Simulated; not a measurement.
**Telling isomers of C3HF− apart by their spectra**

These gas-phase data were calculated for one isomer of C3HF− at r2SCAN-D4/def2-SVPD (harmonic, unscaled wavenumbers; equilibrium rotational constants with average atomic masses):

| Property | Result |
| --- | --- |
| rotational constants | 29.91, 7.154, 6.782 GHz |
| all wavenumbers above 1500 cm⁻¹ | 3006, 1689 |

Candidates:

(1) the doublet with the links of `FC1[C]=[C-]1`
(2) the doublet with the links of `[C-]#C[CH]F`
(3) the doublet with the links of `[CH-]=C=[C]F`

Question: Assign the data to one candidate and say why. Where the bands don't settle it, estimate the moments of inertia from typical bond lengths.

Answer: Candidate (1). The rotational constants decide: (2) would give 54.45, 4.706, 4.332 GHz; (3) would give 55.57, 4.67, 4.328 GHz.

The same quantities for all candidates:

```
     rotational constants (GHz)  wavenumbers above 1500 cm⁻¹  E above the lowest, r2SCAN-D4/def2-SVPD (kcal/mol)
(1)         29.91, 7.154, 6.782                   3006, 1689                                                22.9
(2)         54.45, 4.706, 4.332                   3166, 1891                                                 0.0
(3)          55.57, 4.67, 4.328                   3306, 1876                                                14.4
```

Harmonic stretches to hydrogen usually lie a few per cent above observed fundamentals. Open shells are spin-unrestricted. Programs: an electronic-structure code.

Time and hardware: 6 timed runs behind this (inputs of 5 atoms) took 24 to 45 s of wall time each (median 42 s), on 2 threads of Arm Neoverse V1. Launch command: `dft run input.yaml --threads 2 --pin off --max-ram 4350MiB --events-out events.jsonl --progress --plain --runs-dir runs`. The hosts were shared with other jobs. The program was a development build.
